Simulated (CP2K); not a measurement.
**C2H6S2 (dimethyl disulfide): PM6**

What is the vertical ionisation energy of C2H6S2 (dimethyl disulfide) at PM6? 

Program for the calculation: CP2K 2026.2.

3 further runs of the same task are left out: 2 that didn't finish, 1 set aside as unsound or not needed.

## 1. The molecule

The species is C2H6S2 (10 atoms), meant as a singlet with charge 0. As SMILES, `CSSC`. Geometry: relaxed at PBE0-D4/def2-TZVP. This is one conformer, not always the lowest.

Bond lengths: C1–S2 1.805 Å, S2–S3 2.027 Å, S3–C4 1.805 Å, C1–H5 1.090 Å, C1–H6 1.089 Å, C1–H7 1.093 Å, C4–H8 1.093 Å, C4–H9 1.090 Å, C4–H10 1.089 Å. Some angles: C1–S2–S3 103.4°, S2–S3–C4 103.4°, S2–C1–H5 111.3°, S2–C1–H6 110.5°, S2–C1–H7 106.2°, S3–C4–H8 106.2°, S3–C4–H9 111.3°, S3–C4–H10 110.6°, H5–C1–H6 110.3°, H5–C1–H7 109.0°.

## 2. The energy at PM6

Input file run.inp:

```
&GLOBAL
   PROJECT run
   RUN_TYPE ENERGY
   PRINT_LEVEL MEDIUM
&END GLOBAL

&FORCE_EVAL
   METHOD Quickstep
   &DFT
      CHARGE 0
      MULTIPLICITY 1
      # Quickstep
      &QS
         METHOD PM6
         EPS_DEFAULT 1.0E-10
         &SE
            &COULOMB
               CUTOFF [angstrom] 50
               RC_RANGE [angstrom] 0
            &END COULOMB
            &EXCHANGE
               CUTOFF [angstrom] 50
               RC_RANGE [angstrom] 0
            &END EXCHANGE
         &END SE
      &END QS
      &POISSON
         PERIODIC NONE
         POISSON_SOLVER ANALYTIC
      &END POISSON
      &SCF
         SCF_GUESS ATOMIC
         EPS_SCF 1.0E-06
         MAX_SCF 80
         ADDED_MOS 4
         &DIAGONALIZATION
            ALGORITHM STANDARD
         &END DIAGONALIZATION
         &MIXING
            METHOD DIRECT_P_MIXING
            ALPHA 0.4
         &END MIXING
      &END SCF
      &PRINT
         &MOMENTS
            PERIODIC F
            REFERENCE COM
            MAX_MOMENT 1
         &END MOMENTS
         &MO ON
            ENERGIES T
            OCCUPATION_NUMBERS T
            NDIGITS 6
            &EACH
               QS_SCF 0
            &END EACH
            ADD_LAST NUMERIC
         &END MO
         &HIRSHFELD OFF
         &END HIRSHFELD
      &END PRINT
   &END DFT
   &SUBSYS
      &CELL
         ABC [angstrom] 13.2 14.8 12.2
         PERIODIC NONE
      &END CELL
      &COORD
         C     -1.051300     1.501800    -0.317200
         S      0.740400     1.356700    -0.153900
         S      0.967800    -0.119700     1.216900
         C      0.915200    -1.624600     0.221900
         H     -1.485400     0.595200    -0.738400
         H     -1.506100     1.726500     0.646700
         H     -1.228700     2.332500    -1.004300
         H      1.095800    -2.452600     0.911400
         H     -0.061400    -1.758100    -0.243200
         H      1.696600    -1.608900    -0.536800
      &END COORD
      &TOPOLOGY
         &CENTER_COORDINATES
         &END CENTER_COORDINATES
      &END TOPOLOGY
   &END SUBSYS
&END FORCE_EVAL
```

On the command line:

```bash
$ OMP_NUM_THREADS=1 cp2k.psmp run.inp > run.out
```

Standard output (excerpt; [...] marks lines left out):

```text
CP2K| version string:                                       CP2K version 2026.2
[...]
 GLOBAL| Method name                                                        CP2K
[...]
 GLOBAL| Run type                                                         ENERGY
[...]
                             - Atoms:                                         10
[...]
                             - Spherical basis functions:                     32
[...]
 Number of electrons:                                                         26
[...]
     1 P_Mix/Diag. 0.40E+00    0.0     0.84961496       -18.9948648236 -1.90E+01
[...]
    21 DIIS/Diag.  0.18E-06    0.0     0.00000044       -24.8321256484 -4.09E-12
  *** SCF run converged in    21 steps ***
  Core-core repulsion energy [eV]:                           1540.97883962319702
  Core Hamiltonian energy [eV]:                             -1042.83024252974155
  Two-electron integral energy [eV]:                        -2347.73020017223280
  Electronic energy [eV]:                                   -2216.69534261585795
  Total energy [eV]:                                         -675.71650299266105
  Atomic reference energy [eV]:                               675.50682023983802
  Heat of formation [kcal/mol]:                                -4.83539953410702
[...]
 SE_DIPOLE| Moment [Debye]          1.51298997       1.11566207       0.95015836
 SE_DIPOLE| Derivative [a.u.]       0.00000000       0.00000000       0.00000000
 ENERGY| Total FORCE_EVAL ( QS ) energy [hartree]            -24.832125648393081
[...]
```

It took 0.82 s on 1 thread of Intel Xeon Platinum 8375C at 2.90GHz (Ice Lake), shared host; peak memory 0.19 GiB.

## 3. The doublet cation

Input file run.inp:

```
&FORCE_EVAL
 METHOD Quickstep
 &DFT
  CHARGE 1
  MULTIPLICITY 2
  UKS T
  &QS
   METHOD PM6
   EPS_DEFAULT 1.0E-10
   &SE
    &COULOMB
     CUTOFF [angstrom] 50
     RC_RANGE [angstrom] 0
    &END
    &EXCHANGE
     CUTOFF [angstrom] 50
     RC_RANGE [angstrom] 0
    &END
   &END
  &END
  &POISSON
   PERIODIC NONE
   POISSON_SOLVER ANALYTIC
  &END
  &SCF
   SCF_GUESS ATOMIC
   EPS_SCF 1.0E-06
   MAX_SCF 40
   &OT ON
    MINIMIZER CG
    PRECONDITIONER FULL_SINGLE_INVERSE
   &END
   &OUTER_SCF
    EPS_SCF 1.0E-06
    MAX_SCF 10
   &END
  &END
  &PRINT
   &MOMENTS
    PERIODIC F
    REFERENCE COM
    MAX_MOMENT 1
   &END
   &MO_CUBES
    NLUMO 3
    NHOMO -1
    WRITE_CUBE F
   &END
   &HIRSHFELD OFF
   &END
  &END
 &END
 &SUBSYS
  &CELL
   ABC [angstrom] 13.2 14.8 12.2
   PERIODIC NONE
  &END
  &COORD
   C     -1.051300     1.501800    -0.317200
   S      0.740400     1.356700    -0.153900
   S      0.967800    -0.119700     1.216900
   C      0.915200    -1.624600     0.221900
   H     -1.485400     0.595200    -0.738400
   H     -1.506100     1.726500     0.646700
   H     -1.228700     2.332500    -1.004300
   H      1.095800    -2.452600     0.911400
   H     -0.061400    -1.758100    -0.243200
   H      1.696600    -1.608900    -0.536800
  &END
  &TOPOLOGY
   &CENTER_COORDINATES
   &END
  &END
 &END
&END

&GLOBAL
 PROJECT run
 RUN_TYPE ENERGY
 PRINT_LEVEL MEDIUM
&END
```

On the command line:

```bash
$ OMP_NUM_THREADS=1 cp2k.psmp -i run.inp -o run.out
```

Standard output (excerpt; [...] marks lines left out):

```text
CP2K| version string:                                       CP2K version 2026.2
[...]
 GLOBAL| Method name                                                        CP2K
[...]
 GLOBAL| Run type                                                         ENERGY
[...]
                             - Atoms:                                         10
[...]
                             - Spherical basis functions:                     32
[...]
 Number of electrons:                                                         13
[...]
     1 OT CG       0.80E-01    0.0     0.12364965       -19.8675203413 -1.99E+01
[...]
    34 OT CG       0.84E+00    0.0     0.00000085       -24.5328826848 -3.41E-10
  *** SCF run converged in    34 steps ***
  Core-core repulsion energy [eV]:                           1540.97883962319702
  Core Hamiltonian energy [eV]:                             -1014.62758962282953
  Two-electron integral energy [eV]:                        -2387.84987568609540
  Electronic energy [eV]:                                   -2208.55252746587757
  Total energy [eV]:                                         -667.57368784268010
  Atomic reference energy [eV]:                               675.50682023983802
  Heat of formation [kcal/mol]:                               182.94239359593919
[...]
 SE_DIPOLE| Moment [Debye]          0.87839887       0.22304263       1.43465267
 SE_DIPOLE| Derivative [a.u.]       0.00000000       0.00000000       0.00000000
 *** WARNING in qs_scf_post_se.F:140 :: Printing of MO cube files not ***
 *** implemented for Semi-Empirical method.                           ***
 ENERGY| Total FORCE_EVAL ( QS ) energy [hartree]            -24.532882684753105
[...]
```

Wall time 2.9 s (1 thread of Intel Xeon Platinum 8375C at 2.90GHz (Ice Lake), shared host); peak memory 0.19 GiB.

## 4. What came out

At PM6:

| quantity | value |
| --- | --- |
| singlet C2H6S2: total energy | -24.83213 Eh |
| singlet C2H6S2: dipole moment | 2.11 D |
| singlet C2H6S2: HOMO energy | -8.94 eV |
| singlet C2H6S2: LUMO energy | -0.81 eV |
| singlet C2H6S2: HOMO–LUMO gap | 8.13 eV |
| singlet C2H6S2: heat of formation | -4.8 kcal/mol |
| doublet cation: total energy | -24.53288 Eh |
| doublet cation: heat of formation | 182.9 kcal/mol |
| vertical ionisation energy (to the doublet cation) | 8.143 eV |

What this shows: Removing an electron at fixed nuclei costs 8.14 eV (188 kcal/mol).
